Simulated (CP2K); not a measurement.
# H3O+ (oxonium): BLYP-D3(BJ)/DZVP-MOLOPT-SR-GTH (core potential)

What is the vertical singlet–triplet gap of H3O+ (oxonium) at BLYP-D3(BJ)/DZVP-MOLOPT-SR-GTH (core potential)? 

The calculation is run with CP2K 2026.2.

**1. Starting point**

H3O+ has 4 atoms, charge +1, and is taken as a singlet. As SMILES, `[OH3+]`. The coordinates come from a PBE0-D4/def2-TZVP relaxation.

Bond lengths: O1–H2 0.978 Å, O1–H3 0.978 Å, O1–H4 0.978 Å. Angles: H2–O1–H3 113.0°, H2–O1–H4 113.0°, H3–O1–H4 113.0°.

**2. A single-point energy at BLYP-D3(BJ)/DZVP-MOLOPT-SR-GTH (core potential)**

Input file calc.inp:

```
&GLOBAL
 PROJECT calc
 RUN_TYPE ENERGY
 PRINT_LEVEL MEDIUM
&END

&FORCE_EVAL
 METHOD Quickstep
 &DFT
  BASIS_SET_FILE_NAME BASIS_MOLOPT
  POTENTIAL_FILE_NAME GTH_POTENTIALS
  CHARGE 1
  &QS
   METHOD GPW
   EPS_DEFAULT 1.0E-10
  &END
  &MGRID
   CUTOFF 400
   REL_CUTOFF 50
   NGRIDS 4
  &END
  &POISSON
   PERIODIC NONE
   POISSON_SOLVER MULTIPOLE
  &END
  &SCF
   SCF_GUESS ATOMIC
   EPS_SCF 1.0E-06
   MAX_SCF 80
   ADDED_MOS 5
   &DIAGONALIZATION
    ALGORITHM STANDARD
   &END
   &MIXING
    METHOD DIRECT_P_MIXING
    ALPHA 0.4
   &END
  &END
  &XC
   &XC_FUNCTIONAL BLYP
   &END
   &VDW_POTENTIAL
    POTENTIAL_TYPE PAIR_POTENTIAL
    &PAIR_POTENTIAL
     TYPE DFTD3(BJ)
     PARAMETER_FILE_NAME dftd3.dat
     REFERENCE_FUNCTIONAL BLYP
     R_CUTOFF 15
    &END
   &END
  &END
  &PRINT
   &MOMENTS
    PERIODIC F
    REFERENCE COM
    MAX_MOMENT 1
   &END
   &MO ON
    ENERGIES T
    OCCUPATION_NUMBERS T
    NDIGITS 6
    &EACH
     QS_SCF 0
    &END
    ADD_LAST NUMERIC
   &END
   &HIRSHFELD OFF
   &END
  &END
 &END
 &SUBSYS
  &CELL
   ABC 7.6 8.4 8.6
   PERIODIC NONE
  &END
  &COORD
   O      4.076885     3.930805     4.228420
   H      4.113975     4.905945     4.296320
   H      3.486025     3.619215     3.513800
   H      3.902775     3.494055     5.086200
  &END
  &KIND O
   BASIS_SET DZVP-MOLOPT-SR-GTH-q6
   POTENTIAL GTH-BLYP-q6
  &END
  &KIND H
   BASIS_SET DZVP-MOLOPT-SR-GTH-q1
   POTENTIAL GTH-BLYP-q1
  &END
 &END
&END
```

Started as:

```sh
$ OMP_NUM_THREADS=1 cp2k.psmp -i calc.inp -o calc.out
```

Log:

```text
CP2K| version string:                                       CP2K version 2026.2
[...]
 GLOBAL| Method name                                                        CP2K
[...]
 GLOBAL| Run type                                                         ENERGY
[...]
 DFT| Spin restricted Kohn-Sham (RKS) calculation                            RKS
 DFT| Multiplicity                                                             1
[...]
 DFT| Charge                                                                   1
[...]
 FUNCTIONAL| BECKE88:
 FUNCTIONAL| LYP:
[...]
 QS| Method:                                                                 GPW
[...]
 QS| Density cutoff [a.u.]:                                                200.0
[...]
 QS| Relative density cutoff [a.u.]:                                        25.0
[...]
                             - Atoms:                                          4
[...]
                             - Spherical basis functions:                     28
[...]
 Number of electrons:                                                          8
[...]
     1 P_Mix/Diag. 0.40E+00    0.4     1.11775135       -16.6832788628 -1.67E+01
[...]
    11 DIIS/Diag.  0.51E-06    0.4     0.00000032       -17.4768280086 -9.17E-13
  *** SCF run converged in    11 steps ***
[...]
  Overlap energy of the core charge distribution:               0.00000004307888
  Self energy of the core charge distribution:                -45.95109017315676
  Core Hamiltonian energy:                                     13.27720482192773
  Hartree energy:                                              19.49828318993356
  Exchange-correlation energy:                                 -4.29989242215748
  Dispersion energy:                                           -0.00133346821459
  Total energy:                                               -17.47682800858865
[...]
                     Mulliken Population Analysis
 #  Atom  Element  Kind  Atomic population                           Net charge
       1     O        1          5.765979                              0.234021
       2     H        2          0.744613                              0.255387
       3     H        2          0.744692                              0.255308
       4     H        2          0.744716                              0.255284
 # Total charge                              8.000000                  1.000000
[...]
  Dipole moment [Debye]
    X= -0.1395831E+01 Y=  0.4356214E+00 Z=  0.4044053E+00  Total=      1.5171205
 ENERGY| Total FORCE_EVAL ( QS ) energy [hartree]            -17.476828008588654
[...]
```

Wall time 5.4 s (1 thread of Arm Neoverse V2, shared host); peak memory 0.54 GiB.

**3. The triplet, same level**

Input file molecule.xyz:

```xyz
4

O      0.181970    -0.056700    -0.052760
H      0.219060     0.918440     0.015140
H     -0.408890    -0.368290    -0.767380
H      0.007860    -0.493450     0.805020
```

Input file molecule.inp:

```
&global
 project_name molecule
 run_type ENERGY
 print_level MEDIUM
&end global

&force_eval
 method QS
 &dft
  basis_set_file_name BASIS_MOLOPT
  potential_file_name GTH_POTENTIALS
  charge 1
  multiplicity 3
  spin_polarized T
  &qs
   method GPW
   eps_default 1.0E-10
  &end qs
  &mgrid
   cutoff 400
   rel_cutoff 50
   ngrids 4
  &end mgrid
  &poisson
   periodic NONE
   poisson_solver MULTIPOLE
  &end poisson
  &scf
   scf_guess ATOMIC
   eps_scf 1.0E-06
   max_scf 50
   &ot ON
    minimizer CG
    preconditioner FULL_SINGLE_INVERSE
   &end ot
   &outer_scf
    eps_scf 1.0E-06
    max_scf 8
   &end outer_scf
  &end scf
  &xc
   &xc_functional BLYP
   &end xc_functional
   &vdw_potential
    potential_type PAIR_POTENTIAL
    &pair_potential
     type DFTD3(BJ)
     parameter_file_name dftd3.dat
     reference_functional BLYP
     r_cutoff 15
    &end pair_potential
   &end vdw_potential
  &end xc
  &print
   &moments
    periodic F
    reference COM
    max_moment 1
   &end moments
   &mo_cubes
    nlumo 3
    nhomo -1
    write_cube F
   &end mo_cubes
   &hirshfeld OFF
   &end hirshfeld
  &end print
 &end dft
 &subsys
  &cell
   abc [angstrom] 7.6 8.4 8.6
   periodic NONE
  &end cell
  &topology
   coord_file_name molecule.xyz
   coord_file_format XYZ
   &center_coordinates
   &end center_coordinates
  &end topology
  &kind O
   basis_set DZVP-MOLOPT-SR-GTH-q6
   potential GTH-BLYP-q6
  &end kind
  &kind H
   basis_set DZVP-MOLOPT-SR-GTH-q1
   potential GTH-BLYP-q1
  &end kind
 &end subsys
&end force_eval
```

Started as:

```sh
$ OMP_NUM_THREADS=1 cp2k.psmp -i molecule.inp -o molecule.out
```

Log:

```text
CP2K| version string:                                       CP2K version 2026.2
[...]
 GLOBAL| Method name                                                        CP2K
[...]
 GLOBAL| Run type                                                         ENERGY
[...]
 DFT| Spin unrestricted (spin-polarized) Kohn-Sham calculation               UKS
 DFT| Multiplicity                                                             3
[...]
 DFT| Charge                                                                   1
[...]
 FUNCTIONAL| BECKE88:
 FUNCTIONAL| LYP:
[...]
 QS| Method:                                                                 GPW
[...]
 QS| Density cutoff [a.u.]:                                                200.0
[...]
 QS| Relative density cutoff [a.u.]:                                        25.0
[...]
                             - Atoms:                                          4
[...]
                             - Spherical basis functions:                     28
[...]
 Number of electrons:                                                          5
[...]
     1 OT CG       0.80E-01    0.8     0.23549963       -15.9505059857 -1.60E+01
[...]
     6 OT CG       0.67E-01    0.8     0.00000052       -17.0080074041 -1.70E-11
  *** SCF run converged in     6 steps ***
[...]
  Overlap energy of the core charge distribution:               0.00000004307888
  Self energy of the core charge distribution:                -45.95109017315676
  Core Hamiltonian energy:                                     13.57550228031528
  Hartree energy:                                              19.64772033845119
  Exchange-correlation energy:                                 -4.27880642458009
  Dispersion energy:                                           -0.00133346821459
  Total energy:                                               -17.00800740410608
[...]
                     Mulliken Population Analysis
 #  Atom  Element  Kind  Atomic population (alpha,beta) Net charge  Spin moment
       1     O        1         3.367144     2.120925     0.511931     1.246220
       2     H        2         0.544663     0.292942     0.162394     0.251721
       3     H        2         0.544486     0.292971     0.162543     0.251515
       4     H        2         0.543706     0.293162     0.163132     0.250544
 # Total charge and spin        5.000000     3.000000     1.000000     2.000000
[...]
  Dipole moment [Debye]
    X= -0.2210404E+00 Y=  0.6519110E-01 Z=  0.6701285E-01  Total=      0.2399988
[...]
 HOMO - LUMO gap [eV] :    6.093150
 ENERGY| Total FORCE_EVAL ( QS ) energy [hartree]            -17.008007404106085
[...]
```

Run time: 73 s. Hardware: 1 thread of Arm Neoverse V2, shared host; peak memory 0.67 GiB.

**4. What came out**

At BLYP-D3(BJ)/DZVP-MOLOPT-SR-GTH (core potential):

| quantity | value |
| --- | --- |
| singlet: total energy | -17.47683 Eh |
| singlet: HOMO energy | -18.74 eV |
| singlet: LUMO energy | -5.69 eV |
| singlet: HOMO–LUMO gap | 13.05 eV |
| singlet: dispersion energy | -3.50 kJ/mol |
| triplet: total energy | -17.00801 Eh |
| triplet: HOMO energy (highest over α and β) | -7.63 eV |
| triplet: dispersion energy | -3.50 kJ/mol |
| triplet: ⟨S²⟩ | 2.002 |
| vertical energy of the triplet above the singlet | 12.757 eV |

What this shows: At this shape the triplet lies 12.76 eV (294 kcal/mol) above the singlet.
